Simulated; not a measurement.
Compare A (`C=C1CCC1`) with its isomer B (`C=C/C=C\C`).

Calculated with an electronic-structure code (gas phase, PBE0-D4/def2-TZVP geometries, no zero-point term in ΔE). CBS: MP2 limit from def2 TZ/QZ plus the TZ coupled-cluster correction, frozen cores. DFT in def2-TZVPP. Each species was taken in one conformer, which may not be the lowest.

Question: Which is lower in electronic energy at CCSD(T)/CBS, and by how much? (Estimate.)

Answer: The calculation gave: B, by 8.9 kcal/mol.

Question: Give E(B) − E(A) in kcal/mol with CCSD(T)/def2-TZVPP, HF/def2-TZVPP, LDA (SPW92), PBE-D4, MP2/def2-TZVPP, BLYP-D4, CCSD(T)/def2-SVP. (An estimate is asked.)

Answer: the program gave: CCSD(T)/def2-TZVPP -8.4, HF/def2-TZVPP -11.3, LDA (SPW92) -4.4, PBE-D4 -7.9, MP2/def2-TZVPP -7.0, BLYP-D4 -13.7, CCSD(T)/def2-SVP -7.7. None reverses the order clearly.

Question: Does the order hold for the free energy at 298.15 K (harmonic terms from PBE0-D4)? (An estimate is asked.)

Answer: the program gave: Yes: G(B) − G(A) = -10.5 kcal/mol, for one conformer each.

Largest T1 diagnostic: 0.011.

At CCSD(T), def2-SVP lies +1.1 kcal/mol from the extrapolated value and def2-TZVPP +0.5 kcal/mol. From PBE to PBE0 (25 % exact exchange), in def2-TZVPP and without D4, E(B) − E(A) moves by +2.2 kcal/mol.

Wall times of runs on species here (13 atoms): BLYP-D4/def2-TZVPP single point (2 runs), 1.5 to 1.8 s each; PBE0-D4/def2-TZVP vibrational analysis (2 runs), 2.2 to 2.5 min each. They ran on 4 threads of Arm Neoverse V2 or Intel Xeon Platinum 8375C. The hosts were shared, and the program was a development build.
